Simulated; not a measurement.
# SiH3 (doublet): inputs that go wrong at distance H1–H2 along a hydrogen transfer = 0.890 Å

2 inputs are run for SiH3 (doublet) as typed; the log has to tell whether the result can be used and what must change.

The runs use an electronic-structure code, Gaussian basis; the settings change from run to run.

### Step 1. The geometry

The geometry derives from fragments relaxed apart (PBE0/def2-TZVP) and kept rigid, so it is no stationary point. A hydrogen atom is moved between rigid fragments.

4 atoms, charge 0, spin multiplicity 2.

Atoms are counted from 1 here; the program's logs count them from 0.

Bond lengths: H2–Si3 1.634 Å, Si3–H4 1.532 Å. Angles: H2–Si3–H4 105.0°.

### Step 2. Input 1

in.yaml

```yaml
crystal:
  periodic: [false, false, false]
  atoms:
    - {symbol: H, position_ang: [-2.402126, 0.047936, 0.000000]}
    - {symbol: H, position_ang: [-1.512126, 0.047936, 0.000000]}
    - {symbol: Si, position_ang: [0.121874, 0.047936, 0.000000]}
    - {symbol: H, position_ang: [0.518309, -1.431577, 0.000000]}
basis:
  gaussian: {orbitals: "6-31G*"}
magnetization: {spin_polarized: false, initial_magnetization: 1}
hamiltonian: {pseudopotentials: {relativity: scalar}}
correlation: {method: CCSDT(Q), electrons: all}
scf: {lower_state_search: full}
output: {forces: true}
```

Command:

```
dft run in.yaml --threads 1 --pin off --events-out ev --progress --plain --max-ram 2393MiB
```

The log of the run:

```text
Error: YAML parse error: error: line 12 column 23: unknown variant `CCSDT(Q)`, expected one of mp2, rpa, ccsd, ccsd_t, bccd, bccd_t, ccsdt, ccsdt_q, ccsdt_q_b, ccsdtq, fci, sc_nevpt2, fic_nevpt4_sd, fic_mrcisd_q, fic_mrcisd_q_relaxed
  --> <input>:12:23
   |
10 | magnetization: {spin_polarized: false, initial_magnetization: 1}
11 | hamiltonian: {pseudopotentials: {relativity: scalar}}
12 | correlation: {method: CCSDT(Q), electrons: all}
   |                       ^ unknown variant `CCSDT(Q)`, expected one of mp2, rpa, ccsd, ccsd_t, bccd, bccd_t, ccsdt, ccsdt_q, ccsdt_q_b, ccsdtq, fci, sc_nevpt2, fic_nevpt4_sd, fic_mrcisd_q, fic_mrcisd_q_relaxed
13 | scf: {lower_state_search: full}
14 | output: {forces: true}
   |
```

Wall time 0.03 s (1 thread of Arm Neoverse V1, shared host).

What is wrong: The run was refused. The method's name isn't one that the program knows. Fix: name one from the list in the message.

### Step 3. Input 2

in.yaml

```yaml
crystal:
  periodic: [false, false, false]
  atoms:
    - {symbol: H, position_ang: [-2.402126, 0.047936, 0.000000]}
    - {symbol: H, position_ang: [-1.512126, 0.047936, 0.000000]}
    - {symbol: Si, position_ang: [0.121874, 0.047936, 0.000000]}
    - {symbol: H, position_ang: [0.518309, -1.431577, 0.000000]}
basis:
  gaussian: {orbitals: def2-SVP, point_charges: [{charge: 0.50, position_ang: [4.513, 0.376, 0.384]}]}
magnetization: {spin_polarized: false, initial_magnetization: 1}
correlation: {method: fic_mrcisd_q, electrons: outside_noble_gas, active_space: {window: {electrons: 3, orbitals: 3}, states: [{multiplicity: 3, weights: [-1, 1]}]}}
```

The command is unchanged.

The log of the run:

```text
Error: set 0 asks for 2 states and needs as many positive weights; it has [-1.0, 1.0]
```

It took 0.03 s on 1 thread of Arm Neoverse V1, shared host.

Diagnosis: The run was refused. The states' weights or spin are impossible. Fix: give positive weights and a multiplicity that fits.

### Step 4. How the runs ended

```
input                   level    ended                                               cause    time
    1       'CCSDT(Q)'/6-31G*  refused  the method's name isn't one that the program knows  0.03 s
    2  MRCISD+Q(3,3)/def2-SVP  refused          the states' weights or spin are impossible  0.03 s
```

2 refused.
